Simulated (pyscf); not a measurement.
**Four-centre exchange: `[BH2][NH2]` + `[OH2]` → `[BH2][NH2]` + `[OH2]`**

Gas phase, singlet surface, charge 0. Bonds broken: B1–H3, O7–H8. Bonds formed: B1–H8, H3–O7. PySCF, gas phase, ωB97X-D3(BJ)/def2-SVP geometries. MP2 and CC: frozen core, UHF for open shells. ΔMP2 is the change of the MP2 total energy from the triple- to the quadruple-zeta basis.

Transition state (Å):

```xyz
9

B     -1.3798     0.1058    -0.4419
N     -1.5058     0.6145     0.8458
H      0.0081    -0.5299    -0.7554
H     -2.3799    -0.1607    -1.0733
H     -0.7079     0.8561     1.4234
H     -2.3979     0.7802     1.2998
O      1.2196    -0.1654    -1.2275
H     -0.0055     0.3920    -1.1188
H      1.3060    -0.5191    -2.1279
```

One imaginary mode, 2780i cm⁻¹; descent along it reached the two sides named.

```csv
bond,change,reactant side (Å),saddle,product side
B1–H3,breaks,1.211,1.558,3.0
O7–H8,breaks,0.965,1.350,2.7
B1–H8,forms,3.0,1.559,1.208
H3–O7,forms,2.7,1.350,0.994
```

Electronic energies relative to the separated reactants (kcal/mol):

| level | barrier | reaction energy | reverse barrier |
|---|---|---|---|
| ωB97X-D3(BJ)/def2-TZVP | 80.9 | 0.0 | 80.9 |
| PBE/def2-TZVP | 67.1 | 0.0 | 67.1 |
| r²SCAN/def2-TZVP | 73.7 | 0.0 | 73.7 |
| B3LYP-D3(BJ)/def2-TZVP | 77.4 | 0.0 | 77.4 |
| PBE0-D3(BJ)/def2-TZVP | 75.3 | 0.0 | 75.3 |
| M06-2X/def2-TZVP | 82.6 | 0.0 | 82.6 |
| ωB97M-D3(BJ)/def2-TZVP | 80.0 | 0.0 | 80.0 |
| HF/def2-TZVP | 108.2 | 0.0 | 108.2 |
| MP2/def2-QZVPP | 81.1 | 0.0 | 81.1 |
| CCSD/def2-TZVPP | 88.2 | 0.0 | 88.2 |
| CCSD(T)/def2-TZVPP | 83.6 | 0.0 | 83.6 |
| CCSD(T)/def2-TZVPP + ΔMP2(QZVPP) | 83.2 | 0.0 | 83.2 |

With CCSD(T)/def2-TZVPP + ΔMP2(QZVPP) energies and thermal terms (ideal gas, 1 atm, RRHO with modes under 100 cm⁻¹ raised to 100, one conformer, R ln 2 for rigid chiral ones), in kcal/mol:

| T (K) | ΔH‡ | ΔG‡ | ΔH | ΔG |
|---|---|---|---|---|
| 298 | 79.8 | 88.6 | 0.0 | 0.0 |
| 600 | 80.3 | 97.4 | 0.0 | 0.0 |
| 900 | 81.2 | 105.8 | 0.0 | 0.0 |
| 1200 | 82.2 | 113.8 | 0.0 | 0.0 |

The reactants may also form a dative adduct at H₂B–NH₂; it and routes through it were not searched. The products may also form a dative adduct at H₂B–NH₂; it and routes through it were not searched. The same reactants have a lower exit, to H₂B–OH + NH₃ (barrier +11.5 kcal/mol at ωB97M-D3(BJ), against +80.0 kcal/mol here). One saddle was located; it need not be the lowest between these sides. The CCSD(T) − MP2 part came from the unnamed code, without density fitting, on the same reference.
